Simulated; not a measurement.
# Relative stability

The two ends of one reaction step of C$_{4}$H$_{5}$, doublet (PBE0-D4/def2-TZVP).

A:

C1  (-0.035, 0.585, -0.982)
C2  (1.107, 0.153, -1.457)
C3  (-0.520, 0.371, 0.390)
C4  (-0.300, -0.718, 1.120)
H5  (-0.681, 1.178, -1.631)
H6  (1.974, -0.384, -1.100)
H7  (-1.117, 1.179, 0.806)
H8  (0.249, -1.565, 0.722)
H9  (-0.676, -0.800, 2.132)
(Å)

B:

C1  (0.799, 0.462, -1.605)
C2  (1.653, 0.017, -2.315)
C3  (-1.310, 0.533, 1.240)
C4  (-0.684, -0.563, 1.557)
H5  (0.038, 0.852, -0.965)
H6  (2.412, -0.377, -2.950)
H7  (-2.088, 1.170, 1.633)
H8  (0.097, -0.988, 0.930)
H9  (-0.917, -1.107, 2.475)
(Å)

Basis: def2-TZVPP; cores frozen in the correlated methods; orbitals are unrestricted. B3LYP uses VWN-RPA correlation.

Task: Which structure is lower at CCSD(T), and by how much? (To be estimated.)

Result: The calculation gives: A, by 156.7 kJ/mol (electronic energy, against the other). By their contacts, A is C₄H₅ ([CH][CH][CH][CH2]) and B is a complex of C₂H₃ ([CH][CH2]) + C₂H₂ (C#C).

All methods give the same order:

```json
{"method": "SPW92", "E(B) − E(A) (kJ/mol)": "210.6"}
{"method": "PBE-D4", "E(B) − E(A) (kJ/mol)": "181.2"}
{"method": "BLYP-D4", "E(B) − E(A) (kJ/mol)": "158.4"}
{"method": "r2SCAN-D4", "E(B) − E(A) (kJ/mol)": "180.5"}
{"method": "B97M-V", "E(B) − E(A) (kJ/mol)": "176.5"}
{"method": "PBE0-D4", "E(B) − E(A) (kJ/mol)": "188.8"}
{"method": "B3LYP-D4", "E(B) − E(A) (kJ/mol)": "166.6"}
{"method": "r2SCAN0-D4", "E(B) − E(A) (kJ/mol)": "186.3"}
{"method": "BHLYP-D4", "E(B) − E(A) (kJ/mol)": "173.7"}
{"method": "CAM-B3LYP-D4", "E(B) − E(A) (kJ/mol)": "168.9"}
{"method": "wB97X-V", "E(B) − E(A) (kJ/mol)": "174.2"}
{"method": "wB97M-V", "E(B) − E(A) (kJ/mol)": "165.1"}
{"method": "B2PLYP", "E(B) − E(A) (kJ/mol)": "156.2"}
{"method": "PBE-QIDH", "E(B) − E(A) (kJ/mol)": "178.2"}
{"method": "RPA on PBE", "E(B) − E(A) (kJ/mol)": "156.3"}
{"method": "HF", "E(B) − E(A) (kJ/mol)": "161.7"}
{"method": "MP2", "E(B) − E(A) (kJ/mol)": "125.4"}
{"method": "CCSD", "E(B) − E(A) (kJ/mol)": "155.8"}
{"method": "CCSD(T)", "E(B) − E(A) (kJ/mol)": "156.7"}
```

T1 diagnostic: at most 0.048. ⟨S²⟩ of the unrestricted Hartree–Fock references: 0.93 to 1.19 (a pure state has 0.75). The T1 diagnostic is large here, which may signal multireference character or strong orbital relaxation, so CCSD(T) is less sure. The unrestricted reference is spin-contaminated, which hurts MP2 most.

Labels in which every atom is bracketed show which atoms are joined, not bond orders.

For scale, one of the runs: CCSD(T)/def2-TZVPP, 194 basis functions, launched by `dft run in.yaml --threads 4 --pin off --events-out ev --progress --plain --max-ram 9574MiB`. The run took 110 s on 4 CPU threads of an Arm Neoverse V2 (shared host), with 6 GiB of host memory at its peak.
